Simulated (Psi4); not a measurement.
H$_{3}$Si (SMILES [SiH3-]), charge -1, singlet, at the geometry of the source list (a gas-phase anion, which may not be bound at this level). Base run: R2SCAN/def2-SV(P) run with Psi4.

The Psi4 input:
```
memory 2 GB

molecule {
-1 1
Si    0.21403400    0.21403400    0.21403400
H    -0.64210100   -0.64210100    1.07016900
H    -0.64210100    1.07016900   -0.64210100
H     1.07016900   -0.64210100   -0.64210100
}

set {
  basis def2-sv(p)
}

energy('r2scan')
print_variables()
```

Each row names what was changed in the base input (with any setting that the change needs).

```csv
change,ΔE vs base (mEh),SCF cycles,grid points,basis functions,outcome
base,0.000,7,87276,24,converged
scf_type = dfdirj+link,0.000,7,87276,24,converged
puream = false,?,7,87276,?,converged
scf_initial_accelerator = none,0.000,7,87276,24,converged
ints_tolerance = 1e-8,0.000,7,87276,24,converged
guess = sap,0.000,7,87276,24,converged
dft_radial_scheme = becke,-0.027,7,77892,24,converged
diis_max_vecs = 3,0.000,7,87276,24,converged
soscf = true,-,-,-,24,stopped with an error
cholesky_tolerance = 1e-6 (with scf_type cd),0.083,7,87276,24,converged
dft_nuclear_scheme = stratmann,-0.003,7,82563,24,converged
dft_spherical_points = 110,0.026,7,31895,24,converged
scf_type = dfdirj+cosx,0.000,8,87276,24,converged
```

### Question
What belongs in the gaps?

### Answer

- puream = false, ΔE vs base (mEh): -5.232
- puream = false, basis functions: 25

A gas-phase anion may not be bound at this level; its values then depend on the basis.

- soscf = true: ended with `Fatal Error: Vx: RKS does not support rotated V builds for MGGA's`
